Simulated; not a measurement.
An elementary step

Start structure (C2F4, closed shell), relaxed at PBE0-D4/def2-TZVP:

```
6
angstrom
F 0.9449 -1.4868 -0.0304
C 0.3488 -0.3829 -0.4091
F 0.5142 -0.1152 -1.6812
F -0.9448 1.4867 0.0303
C -0.3487 0.3828 0.4091
F -0.5143 0.1152 1.6812
```

The step: C₂F₄ (FC(F)=C(F)F) → C₂F₄ (FC(F)=C(F)F); bonds formed: F1–C5, C2–F4; bonds broken: F1–C2, F4–C5. Program: an electronic-structure code. Basis: def2-TZVPP and def2-QZVPP. Cores are frozen in the correlated methods. Extrapolation: Hartree–Fock as exp(−7.88 √X), correlation as X^−2.97. Energies below are by CCSD(T) at an estimated basis limit (MP2 extrapolated from triple and quadruple zeta, plus CCSD(T) − MP2 in triple zeta).

Task: What are the electronic barrier and the energy of the step, from the start structure to the end structure? (Judge from chemistry; the value comes from the calculation.)

Result: By the calculation: Barrier 5.599 eV; step energy 0.000 eV (both ends alike: a degenerate step); reverse barrier, their difference, 5.599 eV. Barrier and step energy count from the start structure, the reverse barrier from the end structure.

The saddle point: One imaginary mode of 1084i cm⁻¹.
```
 pair  start (Å)  saddle (Å)  end (Å)
F1–C5       2.32        1.81     1.31
C2–F4       2.32        1.81     1.31
F1–C2       1.31        1.81     2.32
F4–C5       1.31        1.81     2.32
```

Zero-point energy (harmonic, PBE0-D4): ZPE is 0.599 eV at the start and 0.461 eV at the saddle, so the barrier goes from 5.599 to 5.461 eV.

The T1 diagnostic stays at or below 0.021.

For scale, one of the runs: CCSD(T)/def2-TZVPP, 186 basis functions, launched by `dft run in.yaml --threads 4 --pin off --events-out ev --progress --plain --max-ram 9574MiB`. Hardware: 4 CPU threads of an Arm Neoverse N1, shared host. Wall time 120 s; peak host memory 2.4 GiB.
